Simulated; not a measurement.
System: CH7OSi2, charge 0, multiplicity 2. It need not be the lowest isomer of its formula. 
Geometry from a B3LYP-D3(BJ)/def2-TZVP optimisation:
SMILES: [CH2][SiH2]O[SiH3]
```xyz
11

C     -2.5327     0.0873     0.0421
Si    -0.9303    -0.6622    -0.4363
O      0.2861     0.2577     0.1635
Si     1.8929     0.5048     0.3415
H     -3.4851    -0.3449    -0.2458
H     -2.6005     0.9935     0.6331
H     -0.8078    -0.7429    -1.9151
H     -0.8155    -2.0445     0.0970
H      2.5396     0.6522    -0.9837
H      2.5118    -0.6375     1.0545
H      2.0888     1.7420     1.1270
```
Charge 0, spin multiplicity 2.


Property: enthalpy of formation at 298 K (from the atomisation energy, B3LYP-D3(BJ)/def2-TZVP harmonic zero-point and thermal terms from the program, and the atoms' enthalpies of formation in the G2/97 table, which holds older values for B and Si; no spin-orbit terms, and no core term in the frozen-core levels), in eV. Correlated levels leave the core frozen unless marked. Open shells are spin-unrestricted. No spin-orbit coupling. No relativistic terms. The coupled-cluster limit lacks core correlation, which all-electron functionals hold. CBS marks a two-point X^-3 extrapolation of the correlation energy; Hartree-Fock from the larger set.

```tsv
level	program	enthalpy of formation at 298 K (eV)
HF/aug-cc-pV(D+d)Z	unnamed code	7.69
```

Task: Estimate the value at CCSD(T)/CBS(cc-pV(T+d)Z,cc-pV(Q+d)Z) as computed with an electronic-structure code.

Result: -2.37 eV, so HF/aug-cc-pV(D+d)Z differs from it by 10.06 eV.
